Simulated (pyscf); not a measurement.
# Four-centre exchange: disiloxane (H₃Si–O–SiH₃) + hydrogen fluoride (HF) -> F–SiH₃ + silanol (HO–SiH₃)

Gas phase, singlet surface, charge 0. Bonds broken: Si1–O2, F10–H11. Bonds formed: Si1–F10, O2–H11. PySCF, gas phase, ωB97X-D3(BJ)/def2-SVP geometries.

Transition state (Å):

```xyz
11

Si    -2.2163     0.8701     0.1809
O     -0.4815     0.3147     0.5147
Si     0.8134    -0.1741    -0.4734
H     -2.0134     0.5625    -1.2934
H     -3.3238    -0.0591     0.5236
H     -2.4912     2.3300     0.1332
H      1.9316    -0.4977     0.4477
H      0.3855    -1.3670    -1.2432
H      1.1736     0.9460    -1.3777
F     -1.8150     1.0395     2.0451
H     -0.7209     0.5812     1.5473
```

One imaginary mode, 626i cm⁻¹; descent along it reached the two sides named, in the forms told below.

```tsv
bond	change	reactant side (Å)	saddle	product side
Si1–O2	breaks	1.688	1.852	3.0
F10–H11	breaks	0.937	1.286	1.992
Si1–F10	forms	3.0	1.914	1.646
O2–H11	forms	1.731	1.093	0.967
```

Electronic energies relative to the separated reactants (kcal/mol):

| level | barrier | reaction energy | reverse barrier |
|---|---|---|---|
| ωB97X-D3(BJ)/def2-TZVP | 18.4 | -5.0 | 23.4 |
| PBE/def2-TZVP | 14.3 | -7.8 | 22.1 |
| r²SCAN/def2-TZVP | 15.7 | -7.1 | 22.9 |
| B3LYP-D3(BJ)/def2-TZVP | 18.2 | -6.1 | 24.4 |
| PBE0-D3(BJ)/def2-TZVP | 16.7 | -5.8 | 22.4 |
| M06-2X/def2-TZVP | 18.2 | -5.8 | 24.0 |
| ωB97M-D3(BJ)/def2-TZVP | 17.8 | -6.5 | 24.4 |
| HF/def2-TZVP | 34.4 | -6.5 | 40.9 |

With ωB97M-D3(BJ)/def2-TZVP energies and thermal terms (ideal gas, 1 atm, RRHO with modes under 100 cm⁻¹ raised to 100, one conformer, R ln 2 for rigid chiral ones), in kcal/mol:

| T (K) | ΔH‡ | ΔG‡ | ΔH | ΔG |
|---|---|---|---|---|
| 298 | 17.2 | 28.0 | -6.4 | -6.6 |
| 600 | 16.8 | 39.1 | -7.0 | -6.7 |
| 900 | 16.9 | 50.3 | -7.4 | -6.4 |
| 1200 | 17.2 | 61.3 | -7.7 | -6.1 |

On the reactant side the descent ends in a complex, 5.9 kcal/mol under the separated species and 24.3 kcal/mol under the saddle at ωB97X-D3(BJ)/def2-TZVP. On the product side the descent ends in a complex (not fully relaxed), 4.1 kcal/mol under the separated species and 27.5 kcal/mol under the saddle at ωB97X-D3(BJ)/def2-TZVP. One saddle was located; it need not be the lowest between these sides.
